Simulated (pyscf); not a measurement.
## Routes from F–CH(F)–O–Si(F)(F)–F (SMILES FC(F)O[Si](F)(F)F) + H• (SMILES [H])

Candidate steps break at most two bonds and form at most two. Each was searched with GFN2-xTB (tblite) first. Optimised with ωB97X-D3(BJ)/def2-SVP in PySCF. Energies: ωB97M-D3(BJ)/def2-TZVP, kcal/mol, from the separated reactants, doublet surface; ΔG‡ with ideal gas, 1 atm, RRHO with modes under 100 cm⁻¹ raised to 100, one conformer, R ln 2 for chiral ones without a mode under 150 cm⁻¹.

```csv
products,type,ΔE‡,ΔE,ΔG‡ 298 K,ΔG‡ 900 K,ν‡ (cm⁻¹)
F–CH•–O–Si(F)(F)–F + HF,atom transfer,36.1,-11.8,41.9,55.8,1984i
HO–Si(F)(F)–F + F–CH•–F,substitution at O,38.5,-12.9,44.7,59.0,1748i
•O–Si(F)(F)–F + F–CH₂–F,substitution at C,55.7,+9.7,62.8,78.3,1350i
```

Plain bond fissions and candidates not yet searched are not listed, and one of them may be faster. Each barrier is that of the saddle found; lower ones may exist.
